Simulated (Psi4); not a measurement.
**C5H10O (propyl vinyl ether) at HF/3-21G**

Aim: the vertical ionisation energy of C5H10O (propyl vinyl ether) at HF/3-21G, from 2 runs. 

The results are computed with Psi4 1.11.

2 further runs of the same task are left out: 2 set aside as unsound or not needed. Runs told in other sessions of the task aren't counted.

## Step 1: The molecule

C5H10O has 16 atoms, charge 0, and is taken as a singlet. As SMILES, `C=COCCC`. The coordinates come from a PBE0-D4/def2-TZVP relaxation. This is one conformer, not always the lowest.

Bond lengths: C1–C2 1.330 Å, C2–O3 1.343 Å, O3–C4 1.413 Å, C4–C5 1.509 Å, C5–C6 1.519 Å, C1–H7 1.081 Å, C1–H8 1.081 Å, C2–H9 1.085 Å, C4–H10 1.099 Å, C4–H11 1.099 Å, C5–H12 1.094 Å, C5–H13 1.094 Å, C6–H14 1.091 Å, C6–H15 1.093 Å, C6–H16 1.093 Å. Some angles: C1–C2–O3 128.2°, C2–O3–C4 116.8°, O3–C4–C5 108.6°, C4–C5–C6 111.7°, C1–C2–H9 121.6°, O3–C2–H9 110.2°, C2–C1–H7 123.6°, C2–C1–H8 118.6°, O3–C4–H10 109.5°, O3–C4–H11 109.5°.

## Step 2: The energy at HF/3-21G

Input file input.in:

```
memory 2.2 GB

molecule m {
  0 1
  C
  C 1 R2
  O 2 R3 1 A3
  C 3 R4 2 A4 1 D4
  C 4 R5 3 A5 2 D5
  C 5 R6 4 A6 3 D6
  H 1 R7 2 A7 3 D7
  H 1 R8 7 A8 2 D8
  H 2 R9 1 A9 8 D9
  H 4 R10 3 A10 2 D10
  H 4 R11 10 A11 3 D11
  H 5 R12 4 A12 10 D12
  H 5 R13 12 A13 4 D13
  H 6 R14 5 A14 12 D14
  H 6 R15 14 A15 5 D15
  H 6 R16 14 A16 15 D16

  R2 = 1.330216
  R3 = 1.343115
  A3 = 128.15525
  R4 = 1.413235
  A4 = 116.84
  D4 = -0.00122
  R5 = 1.508903
  A5 = 108.62844
  D5 = 179.99995
  R6 = 1.518724
  A6 = 111.69457
  D6 = 179.99978
  R7 = 1.081154
  A7 = 123.56867
  D7 = 0.00016
  R8 = 1.080901
  A8 = 117.78386
  D8 = 179.99976
  R9 = 1.085056
  A9 = 121.64706
  D9 = -0.00331
  R10 = 1.098575
  A10 = 109.50004
  D10 = -58.82984
  R11 = 1.098579
  A11 = 107.52147
  D11 = -118.89195
  R12 = 1.094
  A12 = 108.77071
  D12 = -178.26732
  R13 = 1.094008
  A13 = 106.69376
  D13 = -117.17551
  R14 = 1.091341
  A14 = 111.09611
  D14 = 58.8525
  R15 = 1.093486
  A15 = 107.59885
  D15 = 122.14853
  R16 = 1.093488
  A16 = 107.59931
  D16 = 115.70281
  units angstrom
  symmetry c1
  no_reorient
  no_com
}

set {
  basis         3-21G
  reference     rhf
  puream        true
  e_convergence 1e-09
  d_convergence 1e-08
  scf_type      pk
}

e, wfn = energy('hf', return_wfn=True)
oeprop(wfn, 'MULLIKEN_CHARGES', 'DIPOLE', 'QUADRUPOLE', title='HF')
```

Command:

```sh
psi4 -n 1 input.in input.out
```

input.out:

```text
[...]
  Running in c1 symmetry.
[...]
  Nuclear repulsion =  237.624044146363872
[...]
  Multiplicity = 1
[...]
  Nalpha       = 24
  Nbeta        = 24
[...]
    Number of basis functions: 74
[...]
   @RHF iter   1:  -268.40838793947859   -9.62695e-01   5.07174e-03 DIIS/ADIIS
[...]
   @RHF iter  12:  -268.49611194117199   -3.63798e-12   3.45762e-09 DIIS
[...]
    Orbital Energies [Eh]
    ---------------------
    Doubly Occupied:
       1A    -20.481021     2A    -11.237911     3A    -11.226326
       4A    -11.166576     5A    -11.162681     6A    -11.151190
       7A     -1.416288     8A     -1.077545     9A     -1.018382
      10A     -0.938293    11A     -0.827303    12A     -0.768445
      13A     -0.683746    14A     -0.676760    15A     -0.654041
      16A     -0.594861    17A     -0.586083    18A     -0.542435
      19A     -0.511125    20A     -0.505837    21A     -0.498699
      22A     -0.470826    23A     -0.464273    24A     -0.338610
[...]
  @RHF Final Energy:  -268.49611194117199
   => Energetics <=
    Nuclear Repulsion Energy =            237.6240441463638717
    One-Electron Energy =                -834.2417991089539555
    Two-Electron Energy =                 328.1216430214180946
    Total Energy =                       -268.4961119411719892
[...]
 Multipole Moments:
 ------------------------------------------------------------------------------------
     Multipole            Electronic (a.u.)      Nuclear  (a.u.)        Total (a.u.)
 ------------------------------------------------------------------------------------
 L = 1.  Multiply by 2.5417464519 to convert [e a0] to [Debye]
 Dipole X            :          0.0000604           -0.0000560            0.0000044
 Dipole Y            :          5.4618308           -5.8050351           -0.3432043
 Dipole Z            :          1.0506221           -1.3030752           -0.2524531
 Magnitude           :                                                    0.4260537
 L = 2.  Multiply by 1.3450342976 to convert [e a0^2] to [Debye ang]
 Quadrupole XX       :        -46.7579892           16.6713103          -30.0866789
 Quadrupole XY       :         -0.0066072            0.0066909            0.0000837
[...]
  Mulliken Charges: (a.u.)
   Center  Symbol    Alpha    Beta     Spin     Total
       1     C     3.27035  3.27035  0.00000 -0.54069
       2     C     2.90750  2.90750  0.00000  0.18500
       3     O     4.34678  4.34678  0.00000 -0.69356
       4     C     3.01599  3.01599  0.00000 -0.03198
       5     C     3.22837  3.22837  0.00000 -0.45674
       6     C     3.29723  3.29723  0.00000 -0.59445
       7     H     0.39337  0.39337  0.00000  0.21326
       8     H     0.39306  0.39306  0.00000  0.21388
       9     H     0.37770  0.37770  0.00000  0.24460
      10     H     0.40053  0.40053  0.00000  0.19895
      11     H     0.40053  0.40053  0.00000  0.19894
[...]
```

Run time: 3.6 s. Hardware: 1 thread of Intel Xeon Platinum 8259CL at 2.50GHz (Skylake/Cascade Lake), shared host; peak memory 0.24 GiB.

## Step 3: The doublet cation, same level

Input file input.in:

```
memory 2200 mb

molecule mol {
  1 2
  C      2.607440     0.443220    -0.932720
  C      2.233530     0.641250     0.328410
  O      1.018740     0.460030     0.871920
  C     -0.003670     0.001560     0.010690
  C     -1.278310    -0.136300     0.806350
  C     -2.428070    -0.627230    -0.055950
  H      1.938260     0.094290    -1.706890
  H      3.634690     0.639780    -1.205610
  H      2.931980     0.992480     1.080840
  H     -0.133890     0.713720    -0.815590
  H      0.290130    -0.962410    -0.426710
  H     -1.102350    -0.827210     1.636120
  H     -1.522360     0.833060     1.250910
  H     -3.344470    -0.723380     0.528850
  H     -2.209670    -1.606100    -0.491640
  H     -2.631980     0.063270    -0.878960
  units angstrom
  symmetry c1
}

set globals {
  reference     uhf
  puream        true
  e_convergence 1e-09
  d_convergence 1e-08
  scf_type      pk
  maxiter       100
}

energy_value, wavefunction = energy("scf/3-21G", return_wfn=True)
oeprop(wavefunction, "MAYER_INDICES", "LOWDIN_CHARGES", "WIBERG_LOWDIN_INDICES", title="SCF")
print_variables()
```

Command:

```sh
psi4 -i input.in -o input.out -n 1
```

input.out:

```text
[...]
  Running in c1 symmetry.
[...]
  Nuclear repulsion =  237.624055361301544
[...]
  Multiplicity = 2
[...]
  Nalpha       = 24
  Nbeta        = 23
[...]
    Number of basis functions: 74
[...]
   @UHF iter   1:  -268.09951560255945   -6.53821e-01   5.00261e-03 ADIIS/DIIS
[...]
   @UHF iter  18:  -268.20849194972078   -8.01492e-12   7.35876e-09 DIIS
[...]
   @S^2 Observed:                8.429633172E-01
[...]
    Orbital Energies [Eh]
    ---------------------
    Alpha Occupied:
       1A    -20.841762     2A    -11.522577     3A    -11.456340
       4A    -11.438641     5A    -11.328081     6A    -11.295715
       7A     -1.750309     8A     -1.335561     9A     -1.256543
      10A     -1.145867    11A     -1.029816    12A     -1.007227
      13A     -0.961189    14A     -0.950131    15A     -0.924927
      16A     -0.827567    17A     -0.799028    18A     -0.787820
      19A     -0.732655    20A     -0.708424    21A     -0.671040
      22A     -0.667526    23A     -0.641799    24A     -0.625471
    Alpha Virtual:
      25A     -0.071285    26A      0.061389    27A      0.075871
[...]
  @UHF Final Energy:  -268.20849194972078
   => Energetics <=
    Nuclear Repulsion Energy =            237.6240553613015436
    One-Electron Energy =                -823.3431299588520460
    Two-Electron Energy =                 317.5105826478297217
    Total Energy =                       -268.2084919497207807
  UHF NO Occupations:
  HONO-2 :   22  A 1.9986868
  HONO-1 :   23  A 1.9563492
  HONO-0 :   24  A 1.0000000
  LUNO+0 :   25  A 0.0436508
  LUNO+1 :   26  A 0.0013132
[...]
 Multipole Moments:
 ------------------------------------------------------------------------------------
     Multipole            Electronic (a.u.)      Nuclear  (a.u.)        Total (a.u.)
 ------------------------------------------------------------------------------------
 L = 1.  Multiply by 2.5417464519 to convert [e a0] to [Debye]
 Dipole X            :          7.0844101           -5.0287638            2.0556462
 Dipole Y            :          2.1733404           -1.8689666            0.3043738
 Dipole Z            :          1.6425190           -2.5719511           -0.9294321
 Magnitude           :                                                    2.2764378
[...]
```

Run time: 5.1 s. Hardware: 1 thread of Intel Xeon Platinum 8259CL at 2.50GHz (Skylake/Cascade Lake), shared host; peak memory 0.24 GiB.

## Step 4: Summary of results

At HF/3-21G:

| quantity | value |
| --- | --- |
| singlet C5H10O: total energy | -268.49611 Eh |
| singlet C5H10O: dipole moment | 1.08 D |
| singlet C5H10O: HOMO energy | -9.21 eV |
| singlet C5H10O: LUMO energy | 5.73 eV |
| singlet C5H10O: HOMO–LUMO gap | 14.94 eV |
| doublet cation: total energy | -268.20849 Eh |
| doublet cation: HOMO energy (highest over α and β) | -16.98 eV |
| doublet cation: LUMO energy (lowest over α and β) | -6.38 eV |
| doublet cation: ⟨S²⟩ | 0.843 |
| vertical ionisation energy (to the doublet cation) | 7.827 eV |

What this shows: Removing an electron at fixed nuclei costs 7.83 eV (755 kJ/mol). The negative HOMO energy of the first species, 9.21 eV, lies 1.39 eV above that difference. 
